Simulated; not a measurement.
Rock-salt BaSe, treated with PBE (PAW).

A relaxed, unreconstructed slab of the (100) face has 8 atoms, two equal faces of 22.162 Å² each and an energy of -45690.3565 eV. A bulk cell of 4 atoms with the same orientation and in-plane k mesh has -22845.5713 eV. Energies are extrapolated to zero smearing.

Run with plane-wave cutoff 500 eV, 6×6×1 k mesh (along the axes of the cell as run), gaussian smearing 0.02 eV, scalar-relativistic PAW data made under PBE.

Worked out: γ = (E_slab − N E_bulk per atom)/2A = [-45690.3565 − 8 × (-22845.5713/4)]/(2 × 22.162) = 0.0177 eV/Å². With 16.022 J/m² per eV/Å² this is 0.28 J/m², or 0.39 eV per surface cell and face.
